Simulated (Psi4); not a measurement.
# A workflow on [C3H5]+ (SMILES C=C[CH2+]), part 3 of 3

Psi4 1.11.

## Step 6: Results

The summary covers parts 1 to 3.

| quantity | value |
| --- | --- |
| run 1, BLYP/pcseg-1: total energy at the end | -116.88725 Eh |
| run 1, BLYP/pcseg-1: HOMO energy | -14.77 eV |
| run 1, BLYP/pcseg-1: LUMO energy | -11.26 eV |
| run 1, BLYP/pcseg-1: HOMO–LUMO gap | 3.52 eV |
| doublet [C3H5]2+, run 2: total energy | -116.20705 Eh |
| doublet [C3H5]2+, run 2: HOMO energy (highest over α and β) | -23.16 eV |
| doublet [C3H5]2+, run 2: LUMO energy (lowest over α and β) | -22.25 eV |
| doublet [C3H5]2+, run 2: ⟨S²⟩ | 0.751 |
| doublet [C3H5]2+, run 3: total energy at the end | -116.23991 Eh |
| doublet [C3H5]2+, run 3: HOMO energy (highest over α and β) | -21.08 eV |
| doublet [C3H5]2+, run 3: LUMO energy (lowest over α and β) | -20.08 eV |
| doublet [C3H5]2+, run 3: ⟨S²⟩ | 0.754 |
| run 4, BLYP/pcseg-1: total energy | -116.84776 Eh |
| run 4, BLYP/pcseg-1: HOMO energy | -13.01 eV |
| run 4, BLYP/pcseg-1: LUMO energy | -11.03 eV |
| run 4, BLYP/pcseg-1: HOMO–LUMO gap | 1.98 eV |
| adiabatic ionisation energy (to the doublet dication, no zero-point term) | 17.615 eV |

**Reading.** The adiabatic ionisation energy (to the doublet dication, no zero-point term) is 17.61 eV (1700 kJ/mol). The optimisation (run 1, BLYP/pcseg-1) took 4 steps and changed the energy by -0.032 eV. The optimisation (doublet [C3H5]2+, run 3) took 19 steps and changed the energy by -0.894 eV.

Cost: 4 timed runs behind this (inputs of 8 atoms) took 4.5 s to 1.9 min of wall time each, on one thread of Intel Xeon Platinum 8488C (Sapphire Rapids). The hosts were shared with other jobs, which can slow a run.
